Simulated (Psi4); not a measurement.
**BHLYP/aug-cc-pVDZ run of CH2ClN (SMILES [H]/N=C/Cl)**

What is the vertical electron affinity of CH2ClN at BHLYP/aug-cc-pVDZ? 

Program for the calculation: Psi4 1.11.

1 further run of the same task is left out (set aside as unsound or not needed).

## (1) The structure to begin with

CH2ClN has 5 atoms, charge 0, and is taken as a singlet. SMILES: `[H]/N=C/Cl`. Geometry: relaxed at PBE0-D4/def2-TZVP.

Bond lengths: N1–C2 1.247 Å, C2–Cl3 1.729 Å, N1–H4 1.019 Å, C2–H5 1.091 Å. Angles: N1–C2–Cl3 121.0°, N1–C2–H5 128.0°, Cl3–C2–H5 111.0°, C2–N1–H4 110.5°.

## (2) A single-point energy at BHLYP/aug-cc-pVDZ

ch2cln.xyz reads:

```xyz
5
CH2ClN
N     -0.754800    -0.588400    -0.272200
C      0.240900     0.066200     0.096600
Cl     1.513100    -0.680300     0.999000
H     -1.400600     0.006400    -0.789200
H      0.451300     1.122600    -0.075600
```

calc.py reads:

```python
import psi4

psi4.set_memory(1600000000)
psi4.set_num_threads(1)
psi4.set_output_file('psi4.out', False)

with open('ch2cln.xyz') as f:
    atoms = ''.join(f.readlines()[2:])
m = psi4.geometry('0 1\n' + atoms + 'symmetry c1')

psi4.set_options({
    'basis': 'aug-cc-pVDZ',
    'puream': True,
    'e_convergence': 1e-09,
    'd_convergence': 1e-08,
    'scf_type': 'pk',
    'dft_radial_points': 99,
    'dft_spherical_points': 590,
})

E, wfn = psi4.energy("bhhlyp", molecule=m, return_wfn=True)
psi4.oeprop(wfn, "WIBERG_LOWDIN_INDICES", "DIPOLE", "QUADRUPOLE")
print('E =', round(E, 9))
```

Launch:

```console
$ python calc.py
```

psi4.out:

```text
[...]
  Running in c1 symmetry.
[...]
  Nuclear repulsion =   89.884976233835403
[...]
  Multiplicity = 1
[...]
  Nalpha       = 16
  Nbeta        = 16
[...]
    Number of basis functions: 91
[...]
   @RKS iter   1:  -554.02201381197028   -2.33630e-01   6.65254e-03 DIIS/ADIIS
[...]
   @RKS iter  12:  -554.19890077022774   -1.36424e-12   1.88959e-09 DIIS
[...]
    Orbital Energies [Eh]
    ---------------------
    Doubly Occupied:
       1A   -102.825836     2A    -14.834554     3A    -10.717024
       4A     -9.903798     5A     -7.554536     6A     -7.547863
       7A     -7.547145     8A     -1.086589     9A     -0.966800
      10A     -0.704300    11A     -0.628724    12A     -0.521097
      13A     -0.467594    14A     -0.391588    15A     -0.372338
      16A     -0.366086
[...]
  @RKS Final Energy:  -554.19890077022774
   => Energetics <=
    Nuclear Repulsion Energy =             89.8849762338354026
    One-Electron Energy =                -940.0922693604529741
    Two-Electron Energy =                 317.2441423282813275
    DFT Exchange-Correlation Energy =     -21.2357499718915896
    Empirical Dispersion Energy =           0.0000000000000000
    VV10 Nonlocal Energy =                  0.0000000000000000
    Total Energy =                       -554.1989007702277377
[...]
 Multipole Moments:
 ------------------------------------------------------------------------------------
     Multipole            Electronic (a.u.)      Nuclear  (a.u.)        Total (a.u.)
 ------------------------------------------------------------------------------------
 L = 1.  Multiply by 2.5417464519 to convert [e a0] to [Debye]
 Dipole X            :          2.7827450           -2.9453141           -0.1625690
 Dipole Y            :         -1.1786927            2.1399608            0.9612681
 Dipole Z            :          1.8502217           -2.2014770           -0.3512553
 Magnitude           :                                                    1.0362651
 L = 2.  Multiply by 1.3450342976 to convert [e a0^2] to [Debye ang]
 Quadrupole XX       :       -131.4743729          113.5677509          -17.9066221
 Quadrupole XY       :         14.0271859          -16.3903515           -2.3631656
[...]
```

On the terminal:

```text
E = -554.19890077
```

Wall time 22 s (1 thread of Intel Xeon Platinum 8259CL at 2.50GHz (Skylake/Cascade Lake), shared host); peak memory 0.81 GiB.

## (3) The doublet anion: energy and forces at UBHLYP/aug-cc-pVDZ

ch2cln.xyz is that of step 2.

job.py reads:

```python
import psi4

psi4.set_memory(1600000000)
psi4.set_num_threads(1)
psi4.core.set_output_file('ch2cln.out', False)

with open('ch2cln.xyz') as f:
    atoms = ''.join(f.readlines()[2:])
molecule = psi4.geometry('-1 2\n' + atoms + 'symmetry c1\nno_reorient\nno_com')

psi4.set_options({
    'basis': 'aug-cc-pVDZ',
    'reference': 'uks',
    'puream': True,
    'e_convergence': 1e-09,
    'd_convergence': 1e-08,
    'scf_type': 'pk',
    'dft_radial_points': 99,
    'dft_spherical_points': 590,
    'maxiter': 200,
})

e = psi4.gradient('bhhlyp')
print('gradient / Eh bohr^-1')
print(e.np.round(6))
```

Launch:

```console
$ python job.py
```

ch2cln.out:

```text
[...]
  Running in c1 symmetry.
[...]
  Nuclear repulsion =   89.884976233835403
[...]
  Multiplicity = 2
[...]
  Nalpha       = 17
  Nbeta        = 16
[...]
    Number of basis functions: 91
[...]
   @UKS iter   1:  -553.78061879891663    7.76541e-03   9.13197e-03 ADIIS/DIIS
[...]
   @UKS iter  23:  -554.14932016071452    1.90425e-10   9.78716e-09 DIIS
[...]
   @S^2 Observed:                7.565699829E-01
[...]
    Orbital Energies [Eh]
    ---------------------
    Alpha Occupied:
       1A   -102.603097     2A    -14.548334     3A    -10.419172
       4A     -9.680385     5A     -7.330232     6A     -7.325041
       7A     -7.324820     8A     -0.826526     9A     -0.731374
      10A     -0.460114    11A     -0.366336    12A     -0.276606
      13A     -0.245480    14A     -0.173708    15A     -0.151630
      16A     -0.119714    17A      0.087275
    Alpha Virtual:
      18A      0.133817    19A      0.149249    20A      0.177112
      21A      0.221399    22A      0.228845    23A      0.245144
      24A      0.265290    25A      0.268553    26A      0.272142
[...]
  @UKS Final Energy:  -554.14932016071452
   => Energetics <=
    Nuclear Repulsion Energy =             89.8849762338354026
    One-Electron Energy =                -947.8555917654769019
    Two-Electron Energy =                 325.2045097634753574
    DFT Exchange-Correlation Energy =     -21.3832143925484885
    Empirical Dispersion Energy =           0.0000000000000000
    VV10 Nonlocal Energy =                  0.0000000000000000
    Total Energy =                       -554.1493201607145238
[...]
 Multipole Moments:
 ------------------------------------------------------------------------------------
     Multipole            Electronic (a.u.)      Nuclear  (a.u.)        Total (a.u.)
 ------------------------------------------------------------------------------------
 L = 1.  Multiply by 2.5417464519 to convert [e a0] to [Debye]
 Dipole X            :        -40.1138674           39.5617944           -0.5520730
 Dipole Y            :         27.9990980          -26.7541756            1.2449225
 Dipole Z            :        -28.5626326           27.9535847           -0.6090479
 Magnitude           :                                                    1.4918297
[...]
  -Total Gradient:
     Atom            X                  Y                   Z
    ------   -----------------  -----------------  -----------------
       1        0.098493139830     0.065779999052     0.036203480104
       2       -0.067267458628    -0.090910041208    -0.012203350860
       3       -0.022658616541     0.017324009404    -0.017167962421
       4       -0.005472808823     0.004686830632    -0.004284285894
       5       -0.003091012091     0.003117226054    -0.002545562005
[...]
```

On the terminal:

```text
gradient / Eh bohr^-1
[[ 0.098493  0.06578   0.036203]
 [-0.067267 -0.09091  -0.012203]
 [-0.022659  0.017324 -0.017168]
 [-0.005473  0.004687 -0.004284]
 [-0.003091  0.003117 -0.002546]]
```

It took 63 s on 1 thread of Intel Xeon Platinum 8259CL at 2.50GHz (Skylake/Cascade Lake), shared host; peak memory 0.81 GiB.

## (4) Summary of results

Level: BHLYP/aug-cc-pVDZ.

| quantity | value |
| --- | --- |
| singlet CH2ClN: total energy | -554.19890 Eh |
| singlet CH2ClN: dipole moment | 2.63 D |
| singlet CH2ClN: HOMO energy | -9.96 eV |
| singlet CH2ClN: LUMO energy | 0.05 eV |
| singlet CH2ClN: HOMO–LUMO gap | 10.01 eV |
| doublet anion: total energy | -554.14932 Eh |
| doublet anion: HOMO energy (highest over α and β) | 2.37 eV |
| doublet anion: LUMO energy (lowest over α and β) | 3.60 eV |
| doublet anion: ⟨S²⟩ | 0.757 |
| doublet anion: largest force on an atom | 6.369 eV/Å |
| vertical electron affinity (to the doublet anion) | -1.349 eV |

**Reading.** The anion lies 1.35 eV (31 kcal/mol) above the neutral: the electron isn't bound at this level, and such a value depends on the basis. The HOMO (doublet anion) lies at positive energy, 2.37 eV; only total energies tell whether the electron is bound.
